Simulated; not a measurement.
# One shape, several levels: singlet CH2BF

We compute a comparison of 6 runs (BHLYP/STO-3G, PBE/STO-3G, PBE0/STO-3G, r2SCAN0/STO-3G, wB97X/STO-3G, CCSD/STO-3G) of singlet CH2BF. 

The calculation is run with an electronic-structure code.

70 further runs of the same task are left out: 5 that didn't finish, 65 set aside as unsound or not needed.

## (1) The structure to begin with

CH2BF: 5 atoms, total charge 0, spin state singlet. SMILES of the parent species: `B[C]F`. The coordinates come from a GFN2-xTB relaxation. That shape belongs to the parent species and isn't relaxed for this state.

Bond lengths: B1–C2 1.475 Å, C2–F3 1.312 Å, B1–H4 1.167 Å, B1–H5 1.176 Å. Angles: B1–C2–F3 134.8°, C2–B1–H4 120.2°, C2–B1–H5 118.7°, H4–B1–H5 121.1°.

## (2) The energy at BHLYP/STO-3G (run 1)

in.yaml

```yaml
crystal:
  periodic: [false, false, false]
  atoms:
    - symbol: B
      position_ang: [-0.505570, -0.250120, -0.120900]
    - symbol: C
      position_ang: [0.899880, 0.179790, -0.245440]
    - symbol: F
      position_ang: [1.716060, 0.896670, 0.490070]
    - symbol: H
      position_ang: [-0.994750, -0.904870, -0.953460]
    - symbol: H
      position_ang: [-1.115610, 0.078530, 0.829720]
basis:
  gaussian:
    orbitals: STO-3G
hamiltonian:
  xc: {name: BHLYP}
accuracy: high
```

Launch:

```sh
dft run in.yaml --threads 1 --pin off --max-ram 2610MiB --events-out events.jsonl --progress --plain --runs-dir runs
```

What it wrote:

```text
Warning: RAYON_NUM_THREADS=1 ignored (pool sized by the plan → 1); use --threads N
Functional definition: BHLYP
  name "BHLYP"
  parameter a = 0.5
  exchange = (1 - a)*b88_x + a*exact_x
  correlation = lyp_c
293 factors; integrals over basis functions are off by at most 2.8e-8 eV
mean field evaluation 1: about -4393.9194 eV, gradient 2.0e1 eV
mean field evaluation 2: about -4393.8887 eV, gradient 2.2e1 eV
mean field evaluation 4: about -4395.5980 eV, gradient 9.1e-1 eV
mean field evaluation 8: about -4395.5906 eV, gradient 3.3e-2 eV
mean field evaluation 16: about -4395.5906 eV, gradient 6.2e-5 eV
mean field -4395.59060547 eV, -161.5349753125 hartree, gradient 4.1e-8 eV, S^2 0.000000; 2 other end points of the search recorded, 0 dependent functions left out
reference -4395.59062093 eV, -161.5349758809 hartree; 11, 11 occupied and 6, 6 virtual orbitals, 293 factors
Total energy: -4395.59062093 eV, -161.5349758809 hartree
```

Run time: 0.91 s. Hardware: 1 thread of AMD EPYC 7R43 (Zen 3), shared host; peak memory 0.11 GiB.

## (3) The energy at PBE/STO-3G (run 2)

input.yaml

```yaml
crystal:
  periodic: [false, false, false]
  atoms:
    - {symbol: B, position_ang: [-0.505570, -0.250120, -0.120900]}
    - {symbol: C, position_ang: [0.899880, 0.179790, -0.245440]}
    - {symbol: F, position_ang: [1.716060, 0.896670, 0.490070]}
    - {symbol: H, position_ang: [-0.994750, -0.904870, -0.953460]}
    - {symbol: H, position_ang: [-1.115610, 0.078530, 0.829720]}
basis:
  gaussian:
    orbitals: STO-3G
hamiltonian:
  xc: pbe
accuracy: high
```

Launch:

```sh
dft run input.yaml --threads 1 --pin off --max-ram 2610MiB --events-out events.jsonl --progress --plain --runs-dir runs
```

What it wrote:

```text
Warning: RAYON_NUM_THREADS=1 ignored (pool sized by the plan → 1); use --threads N
Functional definition: PBE
  name "PBE"
  parameter kappa = 0.804
  parameter beta = 0.06672455060314922
  exchange = pbe_x(kappa = kappa, mu = beta*pi^2/3)
  correlation = pbe_c(beta = beta)
293 factors; integrals over basis functions are off by at most 2.8e-8 eV
mean field evaluation 1: about -4387.0496 eV, gradient 4.1e1 eV
mean field evaluation 2: about -4346.0673 eV, gradient 8.3e1 eV
mean field evaluation 4: about -4392.2350 eV, gradient 9.7e0 eV
mean field evaluation 8: about -4391.5688 eV, gradient 7.3e0 eV
mean field evaluation 16: about -4392.5694 eV, gradient 2.1e-8 eV
mean field -4392.56943206 eV, -161.4239492376 hartree, gradient 3.1e-8 eV, S^2 0.000000; 0 other end points of the search recorded, 0 dependent functions left out
reference -4392.56943351 eV, -161.4239492909 hartree; 11, 11 occupied and 6, 6 virtual orbitals, 293 factors
Total energy: -4392.56943351 eV, -161.4239492909 hartree
```

Wall time 0.97 s (1 thread of AMD EPYC 7R43 (Zen 3), shared host); peak memory 0.11 GiB.

Run 3 isn't shown in full; the table further down has it.

## (4) A single-point energy at r2SCAN0/STO-3G (run 4)

job.yaml

```yaml
crystal:
  periodic: [false, false, false]
  atoms:
    - {symbol: B, position_ang: [-0.505570, -0.250120, -0.120900]}
    - {symbol: C, position_ang: [0.899880, 0.179790, -0.245440]}
    - {symbol: F, position_ang: [1.716060, 0.896670, 0.490070]}
    - {symbol: H, position_ang: [-0.994750, -0.904870, -0.953460]}
    - {symbol: H, position_ang: [-1.115610, 0.078530, 0.829720]}
basis:
  gaussian:
    orbitals: STO-3G
hamiltonian:
  xc: {name: r2SCAN0}
accuracy: high
```

Launch:

```sh
dft run job.yaml --threads 1 --pin off --max-ram 2610MiB --events-out events.jsonl --progress --plain --runs-dir runs
```

What it wrote:

```text
Warning: RAYON_NUM_THREADS=1 ignored (pool sized by the plan → 1); use --threads N
Functional definition: r2SCAN0
  name "r2SCAN0"
  parameter a = 0.25
  parameter k0 = 0.174
  parameter k1 = 0.065
  parameter a1 = 4.9479
  exchange = (1 - a)*r2scan_x(k0 = k0, k1 = k1, a1 = a1) + a*exact_x
  correlation = r2scan_c
293 factors; integrals over basis functions are off by at most 2.8e-8 eV
mean field evaluation 1: about -4393.3826 eV, gradient 2.2e1 eV
mean field evaluation 2: about -4389.0275 eV, gradient 3.9e1 eV
mean field evaluation 4: about -4395.3543 eV, gradient 3.1e0 eV
mean field evaluation 8: about -4395.3280 eV, gradient 2.2e-2 eV
mean field evaluation 16: about -4395.3280 eV, gradient 4.1e-6 eV
mean field -4395.32804101 eV, -161.5253262466 hartree, gradient 5.0e-8 eV, S^2 0.000000; 2 other end points of the search recorded, 0 dependent functions left out
reference -4395.32804124 eV, -161.5253262552 hartree; 11, 11 occupied and 6, 6 virtual orbitals, 293 factors
Total energy: -4395.32804124 eV, -161.5253262552 hartree
```

Wall time 1.5 s (1 thread of AMD EPYC 7R43 (Zen 3), shared host); peak memory 0.15 GiB.

Run 5 isn't shown in full; the table further down has it.

## (5) A single-point energy at CCSD/STO-3G (run 6)

run.yaml

```yaml
basis:
  gaussian:
    orbitals: STO-3G
crystal:
  periodic: [false, false, false]
  atoms:
    - symbol: B
      position_ang: [-0.505570, -0.250120, -0.120900]
    - symbol: C
      position_ang: [0.899880, 0.179790, -0.245440]
    - symbol: F
      position_ang: [1.716060, 0.896670, 0.490070]
    - symbol: H
      position_ang: [-0.994750, -0.904870, -0.953460]
    - symbol: H
      position_ang: [-1.115610, 0.078530, 0.829720]
correlation:
  method: ccsd
  frozen_orbitals: {B: 1, C: 1, F: 1, H: 0}
accuracy: high
scf:
  omitted_lower_state_checks: [cluster_reference, increment]
```

Launch:

```sh
dft run run.yaml --threads 1 --pin off --max-ram 2610MiB --events-out events.jsonl --progress --plain --runs-dir runs
```

What it wrote, cut to the lines that bear on the results:

```text
Warning: RAYON_NUM_THREADS=1 ignored (pool sized by the plan → 1); use --threads N
Functional definition: HF
  name "HF"
[...]
293 factors; integrals over basis functions are off by at most 2.8e-8 eV
[...]
mean field -4375.47261471 eV, -160.7956527886 hartree, gradient 1.2e-8 eV, S^2 0.000000; 3 other end points of the search recorded, 0 dependent functions left out; unrestricted orbitals would lower it
3 core orbitals not correlated: weight in the atoms' cores, before any rotation towards them, 1.000 or more for the frozen orbitals, at most 0.000 for the correlated occupied ones
reference -4375.47261471 eV, -160.7956527886 hartree; 8, 8 occupied and 6, 6 virtual orbitals, 293 factors
second order -3.23716011 eV of doubles, -0.00000000 eV of singles
cycle   1  -3.67118753 eV  change   -4.3e-1 eV  update   1.2e-1
[...]
cycle  39  -4.28217495 eV  change   7.3e-10 eV  update  2.8e-10
Total energy: -4379.75478966 eV, -160.9530198156 hartree
Checks for a lower state left out: cluster_reference, increment
```

Run time: 0.2 s. Hardware: 1 thread of AMD EPYC 7R43 (Zen 3), shared host.

## (6) Overview of the runs

```tsv
run	level	frozen core orbitals	energy (Eh)	wall time
1	BHLYP/STO-3G	–	-161.534976	0.91 s
2	PBE/STO-3G	–	-161.423949	0.97 s
3	PBE0/STO-3G	–	-161.442592	0.89 s
4	r2SCAN0/STO-3G	–	-161.525326	1.5 s
5	wB97X/STO-3G	–	-161.578301	3.3 s
6	CCSD/STO-3G	3	-160.953020	0.2 s
```

## (7) Outcome

| quantity | value |
| --- | --- |
| run 6: total energy | -160.95302 Eh |
| run 6: correlation energy (3 core orbitals frozen) | -157.4 mEh |
| run 6: T1 diagnostic | 0.036 |

In words: Totals of different functionals can't be ranked against each other. In run 6 the T1 diagnostic is large, so a single reference may not serve. In run 6 the log says that unrestricted orbitals would lower the reference, so the values rest on an unstable closed-shell determinant (other closed-shell runs at this shape may share the fault). In runs 1, 2, 3, 4, 5, 6 the basis is minimal, so the values are rough. All runs together took 7.8 s, the longest 3.3 s.
